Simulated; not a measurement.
Reaction: C2H5O+ (SMILES C1C[OH+]1) → C2H5O+ (SMILES CC=[OH+])
Each species at its own B3LYP-D3(BJ)/def2-TZVP minimum, one conformer.

Quantity: isomerisation energy (enthalpy at 298 K, B3LYP-D3(BJ) rigid-rotor harmonic-oscillator terms), in kJ/mol. Open shells are spin-unrestricted; no spin-orbit coupling. CBS(X,Y): correlation extrapolated as X^-3, Hartree-Fock from the larger set. A bracket is a step between two methods taken in the basis named. The functionals are non-relativistic, so their misses hold any scalar relativity. Double hybrids freeze cores in their MP2 part. 'core' is core correlation in cc-pwCVTZ, 'X2C' scalar relativity in cc-pVTZ-DK, both at CCSD(T).

CCSD(T)/CBS(cc-pVTZ,cc-pVQZ) + [CCSDT(Q) - CCSD(T)]/cc-pVDZ + core + X2C gives -114.3 kJ/mol.

Problem. How far off this value is PBE/def2-TZVPD, in which direction, and which of these levels come nearer: r2SCAN/def2-TZVPD, B3LYP/def2-TZVPD, wB97M-V/def2-TZVPD, B2PLYP/def2-TZVPD, CCSD(T)/CBS(cc-pVTZ,cc-pVQZ) + core + X2C?

Solution. PBE gives -120.0 kJ/mol, 5.7 kJ/mol below it. Differences of the others: r2SCAN/def2-TZVPD -7.7; B3LYP/def2-TZVPD -11.7; wB97M-V/def2-TZVPD -4.4; B2PLYP/def2-TZVPD -6.6; CCSD(T)/CBS(cc-pVTZ,cc-pVQZ) + core + X2C -0.1 kJ/mol. Nearer than PBE: wB97M-V/def2-TZVPD, CCSD(T)/CBS(cc-pVTZ,cc-pVQZ) + core + X2C.
